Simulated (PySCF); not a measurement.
Geometries of 2 isomers of C4H8F2, from PBE0-D3(BJ)/def2-SVP geometry optimisation, gas phase (PySCF). One conformer each, no zero-point energy, no frequencies.

Question: Which isomer lies lower at this level?
A.
```xyz
14
angstrom
C      1.890    0.388   -0.226
C      0.457    0.630    0.218
C     -0.407   -0.619    0.138
C     -1.845   -0.374    0.510
F     -2.404    0.522   -0.341
F     -2.555   -1.522    0.415
H      2.491    1.307   -0.164
H      2.382   -0.375    0.398
H      1.929    0.034   -1.269
H     -0.001    1.418   -0.403
H      0.449    1.015    1.253
H     -0.019   -1.408    0.802
H     -0.404   -1.032   -0.885
H     -1.967    0.019    1.536
```
B.
```xyz
14
angstrom
C      1.912   -0.061    0.152
C      0.474    0.352    0.348
F      0.343    1.687    0.012
C     -0.505   -0.473   -0.470
C     -1.905    0.091   -0.480
F     -0.052   -0.563   -1.772
H      2.180    0.028   -0.910
H      2.576    0.581    0.747
H      2.062   -1.105    0.464
H      0.181    0.254    1.410
H     -0.500   -1.497   -0.052
H     -2.321    0.119    0.538
H     -1.887    1.114   -0.880
H     -2.557   -0.530   -1.109
```

Answer: A. That is CH3CH2CH2CHF2, `CCCC(F)F`, 5.0 kcal/mol below the other.

| SMILES | atoms numbered as above | E (Eh) | relative (kcal/mol) | relative (kJ/mol) | dipole (D) |
| --- | --- | --- | --- | --- | --- |
| CCCC(F)F | [CH3:1][CH2:2][CH2:3][CH:4]([F:5])[F:6] | -356.29631 | 0.0 | 0.0 | 2.14 |
| C[C@@H](F)[C@@H](C)F | [CH3:1][C@@H:2]([F:3])[C@@H:4]([CH3:5])[F:6] | -356.28830 | 5.0 | 21.0 | 2.31 |

As drawn, the lower has two fluorines on one carbon, which the higher lacks.

Timing: of two timed runs behind this (PBE0-D3(BJ)/def2-SVP geometry optimisation; inputs of 14 atoms), the shorter needed 21 s of wall time and the longer 30 s, on one thread of Arm Neoverse V1 (where recorded). Some hosts were shared with other jobs, which can slow a run.
